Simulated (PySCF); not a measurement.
One formula, C4H7NO, several structures.

PySCF, wB97X-D/def2-SVPD, density fitting, gas phase; each molecule at its own PBE0-D3(BJ)/def2-SVP geometry, one conformer. Singlet excitations by full TDDFT with frozen cores, triplets by Tamm–Dancoff TDDFT and ionisation energies by ΔSCF, from the lowest of the holes tried. 

Torsions of the conformers computed, which needn't be the lowest (atom-mapped SMILES):
- `[CH2:1]=[CH:2][C:3](=[O:4])[NH:5][CH3:6]`: C1–C2–C3–O4 0°, C2–C3–N5–C6 180°
- `[NH2:1][C:2](=[O:3])[CH:4]1[CH2:5][CH2:6]1`: N1–C2–C4–C5 147°, H–N1–C2–O3 1°, H–N1–C2–O3 179°
- `[CH3:1][O:2][CH2:3][CH2:4][C:5]#[N:6]`: C1–O2–C3–C4 -179°, O2–C3–C4–C5 -179°
- `[CH2:1]=[CH:2][NH:3][C:4]([CH3:5])=[O:6]`: C1–C2–N3–C4 180°, C2–N3–C4–C5 180°

Reference: `C=CC(=O)NC`, with HOMO energy -9.35 eV, LUMO energy 0.74 eV, lowest singlet excitation 4.87 eV, lowest triplet excitation 4.04 eV, mean polarisability 62.9 au, dipole moment 3.69 D and vertical ionisation energy 9.59 eV.

Changes against it:

```tsv
molecule	Δ electronic energy (kcal/mol)	Δ HOMO energy (eV)	Δ LUMO energy (eV)	Δ lowest singlet excitation (eV)	Δ lowest triplet excitation (eV)	Δ mean polarisability (au)	Δ dipole moment (D)	Δ vertical ionisation energy (eV)
C=CNC(C)=O	-5.2	+0.81	+0.66	+0.66	-0.05	+2.2	-0.06	-0.80
CC1=NCCO1	+0.5	+0.38	+1.60	+1.81	+0.91	-6.2	-2.31	-0.29
```

Rows whose labels were lost:

```
row  Δ electronic energy (kcal/mol)  Δ HOMO energy (eV)  Δ LUMO energy (eV)  Δ lowest singlet excitation (eV)  Δ lowest triplet excitation (eV)  Δ mean polarisability (au)  Δ dipole moment (D)  Δ vertical ionisation energy (eV)
  P                            -4.9               -0.05               +1.52                             +1.02                             +1.45                        -5.0                +0.08                              +0.15
  Q                           +19.9               -0.68               +1.28                             +2.76                             +2.37                        -4.6                +0.26                              +0.89
```

Task: Which row belongs to which of `NC(=O)C1CC1` and `COCCC#N`?

Result: P = `NC(=O)C1CC1` and Q = `COCCC#N`. P and Q are told apart most clearly by the electronic energy (-4.9 against +19.9 kcal/mol).

Task: Which row has the smallest HOMO–LUMO gap and which the largest, and does the HOMO or the LUMO shift more there?

Result: Smallest, counted from the reference: `C=CNC(C)=O`, -0.15 eV (HOMO +0.81, LUMO +0.66), the larger shift being that of the HOMO. Largest: Q, +1.96 eV (HOMO -0.68, LUMO +1.28), the larger shift being that of the LUMO.

Note: wB97X-D ran without an empirical dispersion term, which enters the total energy and its gradient alone.

Timing: 5 timed runs behind this (TDDFT wB97X-D/def2-SVPD; inputs of 13 atoms) took 46 s to 3.9 min of wall time each (median 65 s), on one thread (processor not recorded).
